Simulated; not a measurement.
We consider HgS (P3₂21, No. 154), described by r²SCAN0 (plane waves, PAW).

Settings: plane-wave cutoff 520 eV, 6×6×4 k mesh (along the axes of the cell as run), Fermi–Dirac smearing 0.01 eV, scalar-relativistic PAW data made under PBE.

Cell (relaxed with PBEsol):

```
HgS
1.0
    4.14005     0.00000     0.00000
   -2.07003     3.58539     0.00000
    0.00000     0.00000     9.41178
Hg S
3 3
Cartesian
  1.19807   0.00000   6.27452
 -0.59903   1.03756   3.13726
  1.47099   2.54783   0.00000
  2.07271   0.00000   1.56863
 -1.03635   1.79502   7.84315
  1.03367   1.79037   4.70589
```

Problem. Give the computed band gap and smallest direct gap on the k points sampled.

Solution. 
band gap: 2.97 eV
smallest direct gap on the k points sampled: 3.02 eV

Note: cell and atoms aren't relaxed at this level (largest force component 0.20 eV/Å, pressure 1.0 GPa).

Spin–orbit coupling is not included.

Static lattice: no zero-point or thermal effects.

Computing time: around 5 core-minutes (rough).
